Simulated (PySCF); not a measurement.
# Structure from NMR data

The spectra below were simulated for a compound C4H8O2.

¹H NMR (400 MHz, computed): δ 3.55 (s, 8H).

¹³C{¹H} NMR (computed): δ 72.3 (CH2).

[PySCF 2.14: structure optimised with PBE0-D3(BJ)/def2-SVP; J: B3LYP/pcJ-1 (without the spin–dipole term); NMR shieldings at CAM-B3LYP/pcSseg-2/GIAO; non-relativistic Hamiltonian; one conformer; isolated molecule; averaged over atoms made equivalent by symmetry, fast rotation or ring inversion]

Referencing at the same level of theory: TMS for ¹H (σ = 31.34 ppm) and ¹³C (σ = 182.55 ppm).

Choose the structure that fits.
A. CCC(=O)OC
B. C1COCCO1
C. C1COCOC1

Answers

B. 

Rings plus π bonds: 1 (1 ring in the answer). 1 carbon signal for 4 carbons: some carbons are equivalent by symmetry or fast rotation. Carbon types of the structure: 4 × CH2, which accounts for all hydrogens. δC 72.3: sp3 CH2 bonded to O; deshielded by the electronegative neighbour. δH 3.55: hydrogen on an sp3 CH2 bonded to O; its carbon carries O, which withdraws density.

The others: C1COCOC1 would give 3 carbon signals, not 1; CCC(=O)OC would give 4 carbon signals, not 1.

Shifts are as computed, not scaled to solution data. Of 1211 compounds with measured shifts, 218 miss one by over three times the rms of a fit or turn the order of signals round; such compounds aren't used in these exercises.

Wall times with 14 atoms in the input: B3LYP/pcJ-1 indirect spin-spin coupling, 22 s; CAM-B3LYP/pcSseg-2 NMR shielding (3 runs), 48 to 88 s each. They ran on one thread of Intel Xeon 6975P-C or Intel Xeon Platinum 8488C (where recorded). The times give a sense of scale, and aren't a controlled comparison. Some hosts were shared, so the times are rough.
